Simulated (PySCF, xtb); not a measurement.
Protons, H atoms and electrons added to or taken from C=CC#N. Isolated molecules, 0 K electronic values unless said otherwise. One relaxed conformer stands for each flexible species; it need not be the lowest. Strings in code marks are SMILES.

Quantity: bond dissociation enthalpy (X–H) at 298 K, in kcal/mol. Thermal and zero-point terms are GFN2-xTB rigid-rotor harmonic values (xtb).

Level: PBE/6-31G* // r2SCAN-D4/def2-TZVP (PySCF).

```csv
species,E (Ha),H(298 K) − E (Ha)
`C=CC#N`,-170.60691,0.05445
`[H]/[C]=C/C#N`,-169.92175,0.04036
H atom,-0.49743,0.00236
```

**Question.** Work out the bond dissociation enthalpy (X–H) at 298 K.

**Answer.** H = E + (H − E) for each species, with 5/2 RT for the lone particle. The enthalpy of the separated products less that of the bound species is 0.17599 Ha, or 110.4 kcal/mol.
